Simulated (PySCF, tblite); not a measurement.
# C5H8: diradical character

What do calculations give for the diradical character of C5H8 (`[CH]1C[CH]CC1`)?

Programs: tblite 0.8.0 and PySCF 2.14.0, with routines of our own; each step states its level. All values are computed. Atoms count from 0.

### Step 1. The starting structure

13 atoms, charge 0, high-spin multiplicity 3; geometry from: distance geometry.

### Step 2. Relaxing the molecule with GFN2-xTB, multiplicity 3

The job: settings as JSON, then the geometry in Å.

```
{"job": {"kind": "relax", "method": "GFN2-xTB"}, "charge": 0, "multiplicity": 3}
C     -0.454600     1.195900     0.023500
C      0.960000     0.659800    -0.145000
C      0.768800    -0.725800     0.461300
C     -0.394700    -1.187200    -0.412300
C     -1.348300    -0.017700    -0.183000
H     -0.527500     1.537000     1.087300
H      1.196900     0.480400    -1.212700
H      1.718500     1.256200     0.370600
H      1.654600    -1.364600     0.366700
H      0.376800    -0.658300     1.505400
H     -0.036800    -1.039400    -1.463500
H     -1.942700    -0.276100     0.702700
H     -1.971000     0.139900    -1.100900
```

The run is started by

```bash
$ OMP_NUM_THREADS=1 python exch_run.py task.json out
```

This one command runs all jobs of the session in turn.

Standard output:

```text
step      E/eV     max force
  0    -396.71128    2.648
  1    -396.99354    1.299
  2    -397.14570    0.984
  3    -397.22391    0.855
  4    -397.32365    0.961
  5    -397.39126    0.812
  6    -397.44835    0.531
  7    -397.49663    0.622
  8    -397.54617    0.642
  9    -397.60224    0.629
 10    -397.66702    0.644
 11    -397.73643    0.599
 12    -397.80138    0.566
 13    -397.85071    0.502
 14    -397.89337    0.485
 15    -397.93143    0.730
 16    -397.91254    1.723
 17    -397.96076    0.720
 18    -397.96987    0.618
 19    -398.00248    0.393
 20    -398.02285    0.400
 21    -398.05689    0.547
 22    -398.08324    0.343
 23    -398.09739    0.282
 24    -398.10571    0.212
 25    -398.11370    0.258
 26    -398.12166    0.233
 27    -398.12893    0.231
 28    -398.13467    0.174
 29    -398.13937    0.228
 30    -398.14469    0.203
 31    -398.14906    0.225
 32    -398.15327    0.156
 33    -398.15647    0.160
 34    -398.15923    0.125
 35    -398.16105    0.115
 36    -398.16265    0.127
 37    -398.16410    0.131
 38    -398.16617    0.124
 39    -398.16722    0.103
 40    -398.16827    0.095
 41    -398.16896    0.074
 42    -398.16948    0.043
 43    -398.16965    0.039
 44    -398.16979    0.027
 45    -398.16986    0.027
 46    -398.16998    0.030
 47    -398.17006    0.027
 48    -398.17013    0.020
```

The steps of the relaxation: (not every step is listed)

```
step  energy from step 0 (eV)  largest force (eV/Å)
   0                   0.0000                2.6482
   1                  -0.2823                1.2990
   2                  -0.4344                0.9844
   3                  -0.5126                0.8549
   4                  -0.6124                0.9613
   5                  -0.6800                0.8124
   6                  -0.7371                0.5314
   7                  -0.7853                0.6221
   8                  -0.8349                0.6417
  11                  -1.0251                0.5991
  14                  -1.1821                0.4848
  17                  -1.2495                0.7198
  20                  -1.3116                0.3998
  23                  -1.3861                0.2818
  26                  -1.4104                0.2333
  29                  -1.4281                0.2278
  32                  -1.4420                0.1563
  35                  -1.4498                0.1149
  38                  -1.4549                0.1241
  41                  -1.4577                0.0736
  43                  -1.4584                0.0388
  44                  -1.4585                0.0274
  45                  -1.4586                0.0267
  46                  -1.4587                0.0300
  47                  -1.4588                0.0273
  48                  -1.4588                0.0200
```

Close pairs (by a distance rule), those that changed most:

```
  bond  before (Å)  after (Å)  change (Å)
C3–H10       1.120      1.073      -0.048
 C2–C3       1.526      1.479      -0.047
 C0–H5       1.120      1.073      -0.047
 C3–C4       1.526      1.480      -0.046
 C0–C1       1.522      1.479      -0.043
 C0–C4       1.521      1.480      -0.041
 C2–H9       1.117      1.099      -0.019
 C1–C2       1.524      1.538      +0.013
```

The final coordinates are the input of the step that follows.

### Step 3. Relaxing the molecule at PBE0-D3(BJ)/def2-SVP, multiplicity 3

The job: settings as JSON, then the geometry in Å.

```
{"job": {"kind": "geom", "xc": "PBE0", "basis": "def2-SVP", "d3": "d3bj", "grid": 1, "mult": 3}, "charge": 0, "multiplicity": 3}
C     -0.445777     1.163902     0.063981
C      0.961756     0.742853     0.236729
C      0.951455    -0.788212     0.093539
C     -0.447084    -1.141862    -0.234521
C     -1.347388     0.033277    -0.251809
H     -0.772391     2.181787     0.154826
H      1.614319     1.207765    -0.514979
H      1.360699     1.055645     1.209767
H      1.650626    -1.127932    -0.681367
H      1.277302    -1.275879     1.022492
H     -0.781585    -2.149831    -0.384456
H     -2.174315    -0.061563     0.477074
H     -1.856393     0.161121    -1.226632
```

Standard output:

```text
step   0  E = -194.86349368  max force = 0.013552
step   1  E = -194.86474792  max force = 0.000955
step   2  E = -194.86476100  max force = 0.000702
step   3  E = -194.86476636  max force = 0.000286
optimisation converged
```

It took 19 s on 1 thread of Arm Neoverse V2, shared host; peak memory 0.45 GiB.

The steps of the relaxation:

```
step  energy from step 0 (eV)  largest force component (eV/Å)
   0                   0.0000                          0.6969
   1                  -0.0341                          0.0491
   2                  -0.0345                          0.0361
   3                  -0.0346                          0.0147
```

Distances of close pairs at the start and the end, largest changes first:

```
  bond  before (Å)  after (Å)  change (Å)
C3–H10       1.073      1.092      +0.019
 C0–H5       1.073      1.092      +0.019
 C0–C1       1.479      1.492      +0.013
 C2–C3       1.479      1.492      +0.012
 C0–C4       1.480      1.489      +0.009
 C1–H7       1.097      1.106      +0.009
 C3–C4       1.480      1.490      +0.009
 C1–H6       1.099      1.108      +0.009
```

The final coordinates are the input of the step that follows.

```
                       at the end point  value
point group (found at 0.08 Å tolerance)     C2
                      dipole moment (D)    n/a
                                   ⟨S²⟩  2.011
```

### Step 4. Diradical character: CASSCF and SC-NEVPT2/def2-SVP (2,2), geometry of multiplicity 3

The job: settings as JSON, then the geometry in Å.

```
{"job": {"kind": "cas", "basis": "def2-SVP", "active": "magnetic"}, "charge": 0, "high_spin_multiplicity": 3}
C     -0.450202     1.172156     0.067749
C      0.969287     0.746245     0.238710
C      0.957071    -0.792574     0.098577
C     -0.451932    -1.149994    -0.236658
C     -1.356099     0.033691    -0.250985
H     -0.783881     2.208243     0.152050
H      1.628811     1.215746    -0.517324
H      1.382140     1.068370     1.213227
H      1.666562    -1.140685    -0.675826
H      1.291319    -1.287117     1.031537
H     -0.791156    -2.174493    -0.401953
H     -2.196212    -0.060062     0.475460
H     -1.874484     0.161545    -1.229920
```

Method: CASSCF and SC-NEVPT2/def2-SVP spin states, gas phase.

Standard output:

```text
start orbitals: natural orbitals of the high-spin HF determinant (converged)
active space: 2 electrons in 2 orbitals, 18 closed; orbitals optimised for multiplicities 3 1
macro   0  E = -193.7606513561  dE =  0.000e+00  |g| = 3.122e-02
macro   1  E = -193.7609488745  dE = -2.975e-04  |g| = 1.122e-02
macro   2  E = -193.7609879918  dE = -3.912e-05  |g| = 3.947e-03
macro   3  E = -193.7609897050  dE = -1.713e-06  |g| = 1.345e-03
macro   4  E = -193.7609899010  dE = -1.961e-07  |g| = 2.621e-04
macro   5  E = -193.7609899142  dE = -1.317e-08  |g| = 1.101e-04
CASSCF converged, mean energy = -193.7609899142
2S+1 = 3  root 0  E(CAS) = -193.76191761  E(NEVPT2) = -194.41412937  occupations 1.000 1.000
2S+1 = 1  root 0  E(CAS) = -193.76006222  E(NEVPT2) = -194.41243779  occupations 1.042 0.958
2S+1 = 1  root 1  E(CAS) = -193.45206132  E(NEVPT2) = -194.34059772  occupations 1.056 0.944
2S+1 = 1  root 2  E(CAS) = -193.44992309  E(NEVPT2) = -194.33500637  occupations 1.070 0.930
D(spin-spin) = -0.1071 cm-1, E/D = 0.016
D(spin-orbit) = 0.0000 cm-1, D(total) = -0.1071 cm-1, E/D = 0.016
```

Run time: 3.1 s. Hardware: 1 thread of Arm Neoverse V2, shared host; peak memory 0.45 GiB.

In short:

```
                   quantity         value
                 J (CASSCF)      204 cm⁻¹
                 J (NEVPT2)      186 cm⁻¹
low less high spin (NEVPT2)  1.1 kcal/mol
         diradical index y0          0.96
               zero-field D   -0.107 cm⁻¹
```

Mulliken spin populations of the high-spin state:

C0 0.93; C1 0.00; C2 0.00; C3 0.93; C4 0.00; H5 0.01; H6 0.02; H7 0.01; H8 0.01; H9 0.02; H10 0.01; H11 0.03; H12 0.03

Orbitals, density, ELF and potential are computed afterwards from the orbital file.

The spin density lies nearest to C0, C3 about 36 % each.

### Step 5. Diradical character: CASSCF and SC-NEVPT2/def2-SVP (2,2), geometry of multiplicity 3

Settings changed since step 4:

```diff
@@ -1,2 +1,2 @@
-{"job": {"kind": "cas", "basis": "def2-SVP", "active": "magnetic"}, "charge": 0, "high_spin_multiplicity": 3}
+{"job": {"kind": "cas", "basis": "def2-SVP", "active": "natural", "max": 6, "thr": 0.006, "orbitals": "high"}, "charge": 0, "high_spin_multiplicity": 3}
 C     -0.450202     1.172156     0.067749
```

Level: CASSCF and SC-NEVPT2/def2-SVP spin states, gas phase.

Standard output:

```text
start orbitals: natural orbitals of the high-spin HF determinant (converged)
active space: 2 electrons in 2 orbitals, 18 closed; orbitals optimised for multiplicities 3
macro   0  E = -193.7619027211  dE =  0.000e+00  |g| = 2.008e-02
macro   1  E = -193.7619910118  dE = -8.829e-05  |g| = 8.185e-03
macro   2  E = -193.7620075195  dE = -1.651e-05  |g| = 3.114e-03
macro   3  E = -193.7620083927  dE = -8.732e-07  |g| = 8.007e-04
macro   4  E = -193.7620084657  dE = -7.299e-08  |g| = 1.888e-04
CASSCF converged, mean energy = -193.7620084657
2S+1 = 3  root 0  E(CAS) = -193.76200847  E(NEVPT2) = -194.41467501  occupations 1.000 1.000
2S+1 = 1  root 0  E(CAS) = -193.75976464  E(NEVPT2) = -194.41287918  occupations 1.042 0.958
2S+1 = 1  root 1  E(CAS) = -193.45510644  E(NEVPT2) = -194.34074008  occupations 1.047 0.953
2S+1 = 1  root 2  E(CAS) = -193.45258789  E(NEVPT2) = -194.33466581  occupations 1.063 0.937
D(spin-spin) = -0.1062 cm-1, E/D = 0.020
D(spin-orbit) = 0.0000 cm-1, D(total) = -0.1062 cm-1, E/D = 0.020
```

Run time: 1.7 s. Hardware: 1 thread of Arm Neoverse V2, shared host; peak memory 0.32 GiB.

J and the spin gap of this run are not to be taken as properties: the orbitals were optimised for multiplicity 3 alone, so the other state lies too high.

### Step 6. Diradical character: HF/def2-SVP, geometry of multiplicity 3

Settings changed since step 5:

```diff
@@ -1,2 +1,2 @@
-{"job": {"kind": "cas", "basis": "def2-SVP", "active": "natural", "max": 6, "thr": 0.006, "orbitals": "high"}, "charge": 0, "high_spin_multiplicity": 3}
+{"job": {"kind": "bs", "xc": "HF", "basis": "def2-SVP", "rks": true, "grid": 1}, "charge": 0, "high_spin_multiplicity": 3}
 C     -0.450202     1.172156     0.067749
```

With the program's defaults for keys left out, this is: HF/def2-SVP high-spin, broken-symmetry and restricted single points, gas phase.

Standard output:

```text
high-spin state, multiplicity 3
final grid: 99016 points
cycle   1  E = -193.6851903357  dE =  9.763e-01  |g| = 2.940e-01  |ddm| = 2.521e+00
cycle   2  E = -193.7603661110  dE = -7.518e-02  |g| = 1.007e-01  |ddm| = 4.986e-01
cycle   3  E = -193.7702884587  dE = -9.922e-03  |g| = 4.392e-02  |ddm| = 2.101e-01
cycle   4  E = -193.7719970146  dE = -1.709e-03  |g| = 1.569e-02  |ddm| = 7.441e-02
cycle   5  E = -193.7723972572  dE = -4.002e-04  |g| = 6.821e-03  |ddm| = 3.437e-02
cycle   6  E = -193.7724828657  dE = -8.561e-05  |g| = 2.439e-03  |ddm| = 1.887e-02
cycle   7  E = -193.7724939909  dE = -1.113e-05  |g| = 8.862e-04  |ddm| = 7.344e-03
cycle   8  E = -193.7724953624  dE = -1.372e-06  |g| = 3.533e-04  |ddm| = 2.526e-03
cycle   9  E = -193.7724955983  dE = -2.359e-07  |g| = 1.245e-04  |ddm| = 1.157e-03
cycle  10  E = -193.7724956262  dE = -2.787e-08  |g| = 5.492e-05  |ddm| = 3.042e-04
cycle  11  E = -193.7724956319  dE = -5.732e-09  |g| = 2.375e-05  |ddm| = 1.420e-04
converged SCF energy = -193.7724956319

broken-symmetry state, M_S = 0, start: spins of the second site flipped
final grid: 45680 points
cycle   1  E = -193.7684903836  dE = -7.917e-03  |g| = 3.701e-02  |ddm| = 2.517e-01
cycle   2  E = -193.7698410416  dE = -1.351e-03  |g| = 1.919e-02  |ddm| = 8.219e-02
cycle   3  E = -193.7704288734  dE = -5.878e-04  |g| = 7.594e-03  |ddm| = 5.379e-02
cycle   4  E = -193.7705405576  dE = -1.117e-04  |g| = 3.163e-03  |ddm| = 2.223e-02
cycle   5  E = -193.7705564962  dE = -1.594e-05  |g| = 1.121e-03  |ddm| = 8.793e-03
cycle   6  E = -193.7705593036  dE = -2.807e-06  |g| = 4.704e-04  |ddm| = 3.800e-03
cycle   7  E = -193.7705597242  dE = -4.206e-07  |g| = 2.187e-04  |ddm| = 1.361e-03
cycle   8  E = -193.7705598258  dE = -1.016e-07  |g| = 6.103e-05  |ddm| = 8.833e-04
cycle   9  E = -193.7705598335  dE = -7.757e-09  |g| = 2.013e-05  |ddm| = 2.364e-04
converged SCF energy = -193.7705598335

<S^2> high spin = 2.0322, broken symmetry = 1.0263
E(HS) - E(BS) = -424.86 cm-1
J_noodleman = 424.86 cm-1
J_unprojected = 212.43 cm-1
J_yamaguchi = 422.38 cm-1

restricted closed-shell singlet
final grid: 45680 points
cycle   1  E = -193.6164852751  dE = -1.715e-02  |g| = 6.183e-02  |ddm| = 3.497e-01
cycle   2  E = -193.6183617625  dE = -1.876e-03  |g| = 3.642e-02  |ddm| = 1.068e-01
cycle   3  E = -193.6187055906  dE = -3.438e-04  |g| = 2.166e-02  |ddm| = 6.352e-02
cycle   4  E = -193.6188604028  dE = -1.548e-04  |g| = 8.173e-03  |ddm| = 3.685e-02
cycle   5  E = -193.6188864899  dE = -2.609e-05  |g| = 1.288e-03  |ddm| = 1.265e-02
cycle   6  E = -193.6188876070  dE = -1.117e-06  |g| = 5.200e-04  |ddm| = 3.717e-03
cycle   7  E = -193.6188877668  dE = -1.598e-07  |g| = 3.210e-04  |ddm| = 1.365e-03
cycle   8  E = -193.6188878200  dE = -5.324e-08  |g| = 2.621e-04  |ddm| = 7.753e-04
cycle   9  E = -193.6188878723  dE = -5.223e-08  |g| = 1.962e-04  |ddm| = 9.555e-04
cycle  10  E = -193.6188879263  dE = -5.405e-08  |g| = 8.698e-05  |ddm| = 1.599e-03
cycle  11  E = -193.6188879388  dE = -1.247e-08  |g| = 1.520e-05  |ddm| = 1.075e-03
cycle  12  E = -193.6188879391  dE = -2.896e-10  |g| = 8.635e-06  |ddm| = 9.254e-05
converged SCF energy = -193.6188879391
```

Run time: 2 s. Hardware: 1 thread of Arm Neoverse V2, shared host; peak memory 0.32 GiB.

Key values:

```
                                                                           quantity          value
                                                                      J (Yamaguchi)       422 cm⁻¹
                                                      low less high spin, projected   2.5 kcal/mol
closed shell less high spin (no spin gap: the broken-symmetry state lies far lower)  96.4 kcal/mol
```

### Step 7. Diradical character: TPSSh/def2-SVP, geometry of multiplicity 3

Settings changed since step 6:

```diff
@@ -1,2 +1,2 @@
-{"job": {"kind": "bs", "xc": "HF", "basis": "def2-SVP", "rks": true, "grid": 1}, "charge": 0, "high_spin_multiplicity": 3}
+{"job": {"kind": "bs", "xc": "TPSSh", "basis": "def2-SVP", "rks": true, "grid": 2}, "charge": 0, "high_spin_multiplicity": 3}
 C     -0.450202     1.172156     0.067749
```

Level: TPSSh/def2-SVP high-spin, broken-symmetry and restricted single points, gas phase.

Standard output:

```text
high-spin state, multiplicity 3
final grid: 99016 points
cycle   1  E = -195.1143069280  dE = -1.579e-02  |g| = 6.489e-02  |ddm| = 5.149e-01
cycle   2  E = -195.1129220234  dE =  1.385e-03  |g| = 8.373e-02  |ddm| = 1.727e-01
cycle   3  E = -195.1167661277  dE = -3.844e-03  |g| = 4.117e-03  |ddm| = 9.525e-02
cycle   4  E = -195.1167843554  dE = -1.823e-05  |g| = 1.791e-03  |ddm| = 9.072e-03
cycle   5  E = -195.1167867906  dE = -2.435e-06  |g| = 8.976e-04  |ddm| = 3.591e-03
cycle   6  E = -195.1167872681  dE = -4.774e-07  |g| = 3.785e-04  |ddm| = 1.490e-03
cycle   7  E = -195.1167873604  dE = -9.232e-08  |g| = 4.024e-05  |ddm| = 5.761e-04
cycle   8  E = -195.1167873613  dE = -9.528e-10  |g| = 3.057e-05  |ddm| = 9.113e-05
converged SCF energy = -195.1167873613

broken-symmetry state, M_S = 0, start: spins of the second site flipped
final grid: 99016 points
cycle   1  E = -195.1151523217  dE = -4.116e-03  |g| = 1.400e-02  |ddm| = 1.897e-01
cycle   2  E = -195.1153960059  dE = -2.437e-04  |g| = 5.575e-03  |ddm| = 3.031e-02
cycle   3  E = -195.1154271500  dE = -3.114e-05  |g| = 4.832e-03  |ddm| = 1.490e-02
cycle   4  E = -195.1154415556  dE = -1.441e-05  |g| = 9.335e-04  |ddm| = 6.944e-03
cycle   5  E = -195.1154423388  dE = -7.831e-07  |g| = 2.920e-04  |ddm| = 1.940e-03
cycle   6  E = -195.1154424171  dE = -7.833e-08  |g| = 7.949e-05  |ddm| = 7.128e-04
cycle   7  E = -195.1154424213  dE = -4.226e-09  |g| = 5.768e-05  |ddm| = 1.513e-04
converged SCF energy = -195.1154424213

<S^2> high spin = 2.0122, broken symmetry = 1.0098
E(HS) - E(BS) = -295.18 cm-1
J_noodleman = 295.18 cm-1
J_unprojected = 147.59 cm-1
J_yamaguchi = 294.46 cm-1

restricted closed-shell singlet
final grid: 99016 points
cycle   1  E = -194.9969027253  dE =  5.418e-02  |g| = 3.877e-01  |ddm| = 7.236e-01
cycle   2  E = -194.4479368161  dE =  5.490e-01  |g| = 1.340e+00  |ddm| = 2.263e+00
cycle   3  E = -194.8332845327  dE = -3.853e-01  |g| = 7.096e-01  |ddm| = 9.316e-01
cycle   4  E = -194.8318920651  dE =  1.392e-03  |g| = 7.071e-01  |ddm| = 2.338e+00
cycle   5  E = -194.8272243340  dE =  4.668e-03  |g| = 7.185e-01  |ddm| = 1.966e-02
cycle   6  E = -194.7832331959  dE =  4.399e-02  |g| = 8.012e-01  |ddm| = 1.739e-01
cycle   7  E = -194.8251118266  dE = -4.188e-02  |g| = 7.164e-01  |ddm| = 1.562e-01
cycle   8  E = -194.8113650797  dE =  1.375e-02  |g| = 7.443e-01  |ddm| = 5.284e-02
cycle   9  E = -194.8250900111  dE = -1.372e-02  |g| = 7.177e-01  |ddm| = 6.990e-02
cycle  10  E = -194.8250653219  dE =  2.469e-05  |g| = 7.101e-01  |ddm| = 2.390e+00
cycle  11  E = -194.7020929192  dE =  1.230e-01  |g| = 9.464e-01  |ddm| = 4.287e-01
cycle  12  E = -194.8610145594  dE = -1.589e-01  |g| = 6.243e-01  |ddm| = 6.043e-01
cycle  13  E = -194.8659272481  dE = -4.913e-03  |g| = 6.186e-01  |ddm| = 2.428e+00
cycle  14  E = -194.8257446433  dE =  4.018e-02  |g| = 7.052e-01  |ddm| = 2.399e+00
cycle  15  E = -194.7990349652  dE =  2.671e-02  |g| = 7.626e-01  |ddm| = 2.433e+00
cycle  16  E = -194.7756541903  dE =  2.338e-02  |g| = 8.105e-01  |ddm| = 9.713e-02
cycle  17  E = -194.8209354055  dE = -4.528e-02  |g| = 7.179e-01  |ddm| = 1.780e-01
cycle  18  E = -194.9255158790  dE = -1.046e-01  |g| = 5.526e-01  |ddm| = 7.615e-01
cycle  19  E = -194.7767831674  dE =  1.487e-01  |g| = 8.299e-01  |ddm| = 6.215e-01
cycle  20  E = -195.0566393615  dE = -2.799e-01  |g| = 1.182e-01  |ddm| = 1.665e+00
cycle  21  E = -194.9315989184  dE =  1.250e-01  |g| = 5.593e-01  |ddm| = 9.309e-01
cycle  22  E = -195.0249849965  dE = -9.339e-02  |g| = 3.145e-01  |ddm| = 5.603e-01
cycle  23  E = -195.0590472578  dE = -3.406e-02  |g| = 7.536e-02  |ddm| = 3.920e-01
cycle  24  E = -195.0551087228  dE =  3.939e-03  |g| = 1.287e-01  |ddm| = 9.155e-02
cycle  25  E = -195.0600339391  dE = -4.925e-03  |g| = 5.218e-02  |ddm| = 1.206e-01
cycle  26  E = -195.0605539229  dE = -5.200e-04  |g| = 3.542e-02  |ddm| = 2.684e-02
cycle  27  E = -195.0609477721  dE = -3.938e-04  |g| = 1.184e-02  |ddm| = 7.389e-02
cycle  28  E = -195.0609973585  dE = -4.959e-05  |g| = 8.452e-04  |ddm| = 1.726e-02
cycle  29  E = -195.0609976018  dE = -2.433e-07  |g| = 1.659e-04  |ddm| = 1.596e-03
cycle  30  E = -195.0609976064  dE = -4.585e-09  |g| = 1.227e-04  |ddm| = 8.346e-05
cycle  31  E = -195.0609976117  dE = -5.287e-09  |g| = 5.508e-06  |ddm| = 1.828e-04
converged SCF energy = -195.0609976117
```

Run time: 36 s. Hardware: 1 thread of Arm Neoverse V2, shared host; peak memory 0.52 GiB.

Key values:

```
                                                                           quantity          value
                                                                      J (Yamaguchi)       294 cm⁻¹
                                                      low less high spin, projected   1.7 kcal/mol
closed shell less high spin (no spin gap: the broken-symmetry state lies far lower)  35.0 kcal/mol
```

(Continued in part 2 of 3.)
